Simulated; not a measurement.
Job for the program: U-PBE/cc-pV(T+d)Z on SO, 2S+1 = 3, a point of a bond scan (R = 1.341 Å). Files ending in .json are basis or fitting sets from the Basis Set Exchange.

Input:
```yaml
crystal:
  periodic: [false, false, false]
  atoms:
    - {symbol: S, position_ang: [-0.00000000, -0.00000000, -0.49664829]}
    - {symbol: O, position_ang: [0.00000000, 0.00000000, 0.84430210]}
basis:
  gaussian:
    orbitals: cc-pV_T+d_Z.json
hamiltonian:
  xc: {name: PBE}
magnetization: {spin_polarized: true, initial_magnetization: 2}
```

The head of its log:

```
WARN dft: RAYON_NUM_THREADS=2 ignored (pool sized by the plan → 2); use --threads N
Functional definition: PBE
integrals: 0.01 GiB planned
463 factors; their error is unknown
mean field: 0.16 GiB planned
mean field evaluation 1: about -12869.6338 eV, gradient 4.1e1 eV
mean field evaluation 2: about -12833.4618 eV, gradient 1.0e2 eV
```

Question: Predict the final total energy.

Answer: -473.1393 hartree.
